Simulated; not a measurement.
Input file:

```yaml
crystal:
  periodic: [false, false, false]
  atoms:
    - {symbol: Ga, position_ang: [0.000000, 0.000000, 1.246988]}
    - {symbol: As, position_ang: [0.000000, 0.000000, -1.178426]}
    - {symbol: H, position_ang: [0.000000, 1.376346, 1.995376]}
    - {symbol: H, position_ang: [0.000000, -1.376346, 1.995376]}
    - {symbol: H, position_ang: [0.000000, 1.673600, -1.327783]}
    - {symbol: H, position_ang: [0.000000, -1.673600, -1.327783]}
basis:
  gaussian: {orbitals: 6-31G}
magnetization: {spin_polarized: false, initial_magnetization: 2}
hamiltonian: {xc: {name: PBE0}}
correlation: {method: bccd_t, electrons: outside_noble_gas}
accuracy: high
```

```sh
$ dft run in.yaml --threads 1 --pin off --events-out ev --progress --plain --max-ram 2393MiB
```

Output:

```
1178 factors; integrals over basis functions are off by at most 6.9e-9 eV
mean field evaluation 1: about -113246.8018 eV, gradient 1.4e1 eV
mean field evaluation 2: about -113246.8695 eV, gradient 1.4e1 eV
mean field evaluation 4: about -113247.1772 eV, gradient 1.3e0 eV
mean field evaluation 8: about -113247.1807 eV, gradient 9.9e-3 eV
mean field evaluation 16: about -113247.1807 eV, gradient 2.6e-6 eV
mean field -113247.18074480 eV, -4161.7571306752 hartree, gradient 1.9e-8 eV, S^2 2.000000; 0 other end points of the search recorded, 0 dependent functions left out
mean field evaluation 32: about -113171.1698 eV, gradient 1.1e-1 eV
28 core orbitals not correlated: weight in the atoms' cores, before any rotation towards them, 0.994 or more for the frozen orbitals, at most 0.002 for the correlated occupied ones
reference -113170.49329051 eV, -4158.9389187107 hartree; 7, 5 occupied and 31, 33 virtual orbitals, 1178 factors
second order -2.56835451 eV of doubles, -0.35025468 eV of singles
cycle   1  -3.40858513 eV  change   -5.0e-1 eV  update   6.4e-2
cycle   2  -3.62509122 eV  change   -2.2e-1 eV  update   2.4e-2
cycle   3  -3.64360313 eV  change   -1.9e-2 eV  update   6.4e-3
cycle   4  -3.64520200 eV  change   -1.6e-3 eV  update   2.5e-3
cycle   5  -3.64585008 eV  change   -6.5e-4 eV  update   9.4e-4
cycle   6  -3.64587513 eV  change   -2.5e-5 eV  update   2.9e-4
cycle   7  -3.64588812 eV  change   -1.3e-5 eV  update   1.2e-4
cycle   8  -3.64589540 eV  change   -7.3e-6 eV  update   4.6e-5
cycle   9  -3.64588627 eV  change    9.1e-6 eV  update   1.8e-5
cycle  10  -3.64588736 eV  change   -1.1e-6 eV  update   5.3e-6
cycle  11  -3.64588783 eV  change   -4.7e-7 eV  update   2.0e-6
cycle  12  -3.64588785 eV  change   -2.6e-8 eV  update   7.2e-7
cycle  13  -3.64588767 eV  change    1.9e-7 eV  update   2.8e-7
cycle  14  -3.64588755 eV  change    1.2e-7 eV  update   9.3e-8
cycle  15  -3.64588753 eV  change    1.8e-8 eV  update   4.1e-8
cycle  16  -3.64588750 eV  change    2.6e-8 eV  update   2.6e-8
cycle  17  -3.64588750 eV  change    5.8e-9 eV  update   1.8e-8
cycle  18  -3.64588747 eV  change    2.9e-8 eV  update   6.6e-8
cycle  19  -3.64588746 eV  change    5.8e-9 eV  update   2.3e-8
cycle  20  -3.64588747 eV  change   -6.7e-9 eV  update   7.3e-9
cycle  21  -3.64588747 eV  change   -3.6e-9 eV  update   2.9e-9
cycle  22  -3.64588748 eV  change  -7.1e-10 eV  update   1.1e-9
perturbative correction -0.06472626 eV, -0.0023786461 hartree
Total energy: -113174.20390424 eV, -4159.0752812502 hartree
```

Ran on 1 thread of Intel Xeon Platinum 8259CL, shared host: 18 s wall, 0.32 GiB peak host memory.
